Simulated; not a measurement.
**PH2 (SMILES [PH2]) at UCCSD(T)/cc-pVTZ**

What is the vertical doublet–quartet gap of PH2 at UCCSD(T)/cc-pVTZ? 

The calculation is run with an electronic-structure code.

28 further runs of the same task are left out: 28 set aside as unsound or not needed.

## 1. The system as given

PH2 has 3 atoms, charge 0, and is taken as a doublet. As SMILES, `[PH2]`. The shape is that of a PBE0-D4/def2-TZVP optimisation.

Bond lengths: P1–H2 1.424 Å, P1–H3 1.424 Å. Angles: H2–P1–H3 91.5°.

## 2. The energy at UCCSD(T)/cc-pVTZ

job.yaml

```yaml
crystal:
  periodic: [false, false, false]
  atoms:
    - symbol: P
      position_ang: [0.525730, -0.309370, 0.258210]
    - symbol: H
      position_ang: [0.114640, 1.051490, 0.176750]
    - symbol: H
      position_ang: [-0.640370, -0.742120, -0.434970]
basis:
  gaussian: {orbitals: cc-pVTZ}
scf: {omitted_lower_state_checks: [cluster_reference, increment]}
accuracy: high
total_charge: 0
correlation: {method: ccsd_t, frozen_orbitals: {H: 0, P: 5}}
magnetization: {spin_polarized: true, initial_magnetization: 1}
```

On the command line:

```bash
dft run job.yaml --threads 1 --pin off --max-ram 3480MiB --events-out events.jsonl --progress --plain --runs-dir runs
```

What it wrote:

```text
Warning: RAYON_NUM_THREADS=1 ignored (pool sized by the plan → 1); use --threads N
Functional definition: HF
  name "HF"
  exchange = exact_x
  correlation = 0
these checks for a lower state are left out or cut short: cluster_reference, increment
954 factors; integrals over basis functions are off by at most 3.7e-9 eV
mean field evaluation 1: about -9302.7056 eV, gradient 6.4e0 eV
mean field evaluation 2: about -9302.7072 eV, gradient 6.4e0 eV
mean field evaluation 4: about -9303.2087 eV, gradient 6.0e-1 eV
mean field evaluation 8: about -9303.2150 eV, gradient 1.1e-3 eV
mean field -9303.21504129 eV, -341.8868468217 hartree, gradient 9.3e-8 eV, S^2 0.768739; 0 other end points of the search recorded, 0 dependent functions left out
5 core orbitals not correlated: weight in the atoms' cores, before any rotation towards them, 1.000 or more for the frozen orbitals, at most 0.000 for the correlated occupied ones
reference -9303.21504129 eV, -341.8868468217 hartree; 4, 3 occupied and 53, 54 virtual orbitals, 954 factors
second order -3.73760650 eV of doubles, -0.00000000 eV of singles
cycle   1  -4.25913538 eV  change   -5.2e-1 eV  update   5.6e-2
cycle   2  -4.45549046 eV  change   -2.0e-1 eV  update   2.1e-2
cycle   3  -4.46724546 eV  change   -1.2e-2 eV  update   5.9e-3
cycle   4  -4.46699095 eV  change    2.5e-4 eV  update   1.7e-3
cycle   5  -4.46660612 eV  change    3.8e-4 eV  update   5.9e-4
cycle   6  -4.46667965 eV  change   -7.4e-5 eV  update   1.6e-4
cycle   7  -4.46671226 eV  change   -3.3e-5 eV  update   4.4e-5
cycle   8  -4.46671292 eV  change   -6.6e-7 eV  update   1.3e-5
cycle   9  -4.46670946 eV  change    3.5e-6 eV  update   4.4e-6
cycle  10  -4.46671109 eV  change   -1.6e-6 eV  update   1.4e-6
cycle  11  -4.46671086 eV  change    2.3e-7 eV  update   4.9e-7
cycle  12  -4.46671090 eV  change   -4.4e-8 eV  update   1.7e-7
cycle  13  -4.46671080 eV  change    1.0e-7 eV  update   5.8e-8
cycle  14  -4.46671080 eV  change    6.3e-9 eV  update   2.6e-8
cycle  15  -4.46671079 eV  change    9.7e-9 eV  update   1.7e-8
cycle  16  -4.46671087 eV  change   -8.7e-8 eV  update   6.8e-8
cycle  17  -4.46671088 eV  change   -1.1e-8 eV  update   2.3e-8
cycle  18  -4.46671089 eV  change   -2.7e-9 eV  update   5.9e-9
cycle  19  -4.46671089 eV  change   5.1e-10 eV  update   1.6e-9
cycle  20  -4.46671089 eV  change  -4.9e-10 eV  update  4.3e-10
perturbative correction -0.15064204 eV, -0.0055359929 hartree
Total energy: -9307.83239422 eV, -342.0565314121 hartree
Checks for a lower state left out: cluster_reference, increment
```

Run time: 2.5 s. Hardware: 1 thread of Arm Neoverse V1, shared host; peak memory 0.29 GiB.

## 3. The quartet at the same level

molecule.yaml

```yaml
crystal:
  periodic: [false, false, false]
  atoms:
    - {symbol: P, position_ang: [0.525730, -0.309370, 0.258210]}
    - {symbol: H, position_ang: [0.114640, 1.051490, 0.176750]}
    - {symbol: H, position_ang: [-0.640370, -0.742120, -0.434970]}
basis:
  gaussian: {orbitals: cc-pVTZ}
correlation: {method: ccsd_t, frozen_orbitals: {H: 0, P: 5}}
accuracy: high
magnetization: {spin_polarized: true, initial_magnetization: 3}
scf: {omitted_lower_state_checks: [cluster_reference, increment]}
```

On the command line:

```bash
dft run molecule.yaml --threads 1 --pin off --max-ram 3480MiB --events-out events.jsonl --progress --plain --runs-dir runs
```

What it wrote:

```text
Warning: RAYON_NUM_THREADS=1 ignored (pool sized by the plan → 1); use --threads N
[... 4 set-up lines as earlier in the session ...]
these checks for a lower state are left out or cut short: cluster_reference, increment
954 factors; integrals over basis functions are off by at most 3.7e-9 eV
mean field evaluation 1: about -9296.8327 eV, gradient 8.0e0 eV
mean field evaluation 2: about -9296.8443 eV, gradient 8.0e0 eV
mean field evaluation 4: about -9297.6294 eV, gradient 1.2e0 eV
mean field evaluation 8: about -9297.6597 eV, gradient 6.8e-4 eV
mean field evaluation 16: about -9297.6418 eV, gradient 6.1e-1 eV
mean field -9297.65965858 eV, -341.6826902728 hartree, gradient 9.1e-8 eV, S^2 3.761535; 2 other end points of the search recorded, 0 dependent functions left out
5 core orbitals not correlated: weight in the atoms' cores, before any rotation towards them, 1.000 or more for the frozen orbitals, at most 0.000 for the correlated occupied ones
reference -9297.65965858 eV, -341.6826902728 hartree; 5, 2 occupied and 52, 55 virtual orbitals, 954 factors
second order -3.10436198 eV of doubles, -0.00000000 eV of singles
cycle   1  -3.58689305 eV  change   -4.8e-1 eV  update   5.6e-2
cycle   2  -3.79004114 eV  change   -2.0e-1 eV  update   2.6e-2
cycle   3  -3.81226237 eV  change   -2.2e-2 eV  update   1.1e-2
cycle   4  -3.81562449 eV  change   -3.4e-3 eV  update   4.7e-3
cycle   5  -3.81721252 eV  change   -1.6e-3 eV  update   2.2e-3
cycle   6  -3.81777771 eV  change   -5.7e-4 eV  update   8.8e-4
cycle   7  -3.81800851 eV  change   -2.3e-4 eV  update   3.0e-4
cycle   8  -3.81795230 eV  change    5.6e-5 eV  update   9.5e-5
cycle   9  -3.81793934 eV  change    1.3e-5 eV  update   3.1e-5
cycle  10  -3.81794959 eV  change   -1.0e-5 eV  update   7.5e-6
cycle  11  -3.81794784 eV  change    1.8e-6 eV  update   2.3e-6
cycle  12  -3.81794727 eV  change    5.6e-7 eV  update   6.6e-7
cycle  13  -3.81794750 eV  change   -2.3e-7 eV  update   2.5e-7
cycle  14  -3.81794772 eV  change   -2.1e-7 eV  update   8.9e-8
cycle  15  -3.81794767 eV  change    4.3e-8 eV  update   3.5e-8
cycle  16  -3.81794767 eV  change    6.7e-9 eV  update   1.9e-8
cycle  17  -3.81794755 eV  change    1.1e-7 eV  update   7.8e-8
cycle  18  -3.81794752 eV  change    3.7e-8 eV  update   3.6e-8
cycle  19  -3.81794749 eV  change    2.2e-8 eV  update   1.5e-8
cycle  20  -3.81794749 eV  change    7.9e-9 eV  update   6.0e-9
cycle  21  -3.81794749 eV  change   8.7e-10 eV  update   1.9e-9
cycle  22  -3.81794749 eV  change   -1.4e-9 eV  update  5.5e-10
cycle  23  -3.81794749 eV  change  -2.4e-10 eV  update  2.2e-10
perturbative correction -0.13068068 eV, -0.0048024264 hartree
Total energy: -9301.60828675 eV, -341.8277996815 hartree
Checks for a lower state left out: cluster_reference, increment
```

It took 2.9 s on 1 thread of Arm Neoverse V1, shared host; peak memory 0.29 GiB.

## 4. Results

Level: UCCSD(T)/cc-pVTZ, 5 core orbitals frozen.

| quantity | value |
| --- | --- |
| doublet: total energy | -342.05653 Eh |
| doublet: correlation energy (5 core orbitals frozen) | -169.7 mEh |
| doublet: (T) correction | -5.54 mEh |
| doublet: ⟨S²⟩ of the reference determinant | 0.769 |
| doublet: T1 diagnostic | 0.015 |
| quartet: total energy | -341.82780 Eh |
| quartet: correlation energy (5 core orbitals frozen) | -145.1 mEh |
| quartet: (T) correction | -4.80 mEh |
| quartet: ⟨S²⟩ of the reference determinant | 3.762 |
| quartet: T1 diagnostic | 0.020 |
| vertical energy of the quartet above the doublet | 6.224 eV |

In words: At this shape the quartet lies 6.22 eV (601 kJ/mol) above the doublet. The triples (doublet) make up 3.3 % of the correlation energy. The triples (quartet) make up 3.3 % of the correlation energy.
